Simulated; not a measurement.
**Reading a saddle point**

A first-order saddle point of C₂H₆O₂, singlet, PBE0-D4/def2-TZVP, with one imaginary mode of 1721i cm⁻¹:

```csv
atom,x (Å),y (Å),z (Å)
H1,-0.4405,-0.8142,0.1921
C2,0.9098,-0.5319,-0.2753
C3,0.7619,0.8309,0.0079
H4,1.5547,1.3676,0.5471
O5,-0.3094,1.4740,-0.1978
H6,-1.1932,0.5477,-0.1445
O7,-1.6060,-0.5033,0.0987
H8,1.8260,-1.0127,0.0437
H9,0.5264,-0.8794,-1.2345
H10,-2.0297,-0.4787,0.9626
```

Program: an electronic-structure code. Basis: def2-TZVPP and def2-QZVPP. Cores are frozen in the correlated methods. Extrapolation: Hartree–Fock as exp(−7.88 √X), correlation as X^−2.97.

Which contacts change along the imaginary mode, and what lies on either side? (A judgement: the text doesn't fix the answer.)

By the calculation: The step is C₂H₄O (CC=O) + H₂O → C₂H₄O (C=CO) + H₂O, with the molecules in contact on both sides. Shortening one way: H1–O7, O5–H6; lengthening the same way: H1–C2, H6–O7.
```
 pair  one side (Å)  saddle (Å)  other side (Å)
H1–O7          2.43        1.21            0.96
O5–H6          1.92        1.28            0.97
H1–C2          1.09        1.46            4.01
H6–O7          0.97        1.16            1.84
```

Which side is lower, and how far does the saddle lie above each? (An estimate is asked for; the value comes from the calculation.)

The calculation gives: The side with H1–C2, H6–O7 short is lower by 0.385 eV; the saddle lies 1.898 eV above it and 1.513 eV above the other (CCSD(T) at an estimated basis limit (MP2 extrapolated from triple and quadruple zeta, plus CCSD(T) − MP2 in triple zeta); electronic energies).

No T1 diagnostic of these runs exceeds 0.017.

For scale, one of the runs: CCSD(T)/def2-TZVPP, 208 basis functions (an equivalent command: `dft run in.yaml --threads 4`). The run took 42 s on 4 CPU threads (shared host), with 3.1 GiB of host memory at its peak.
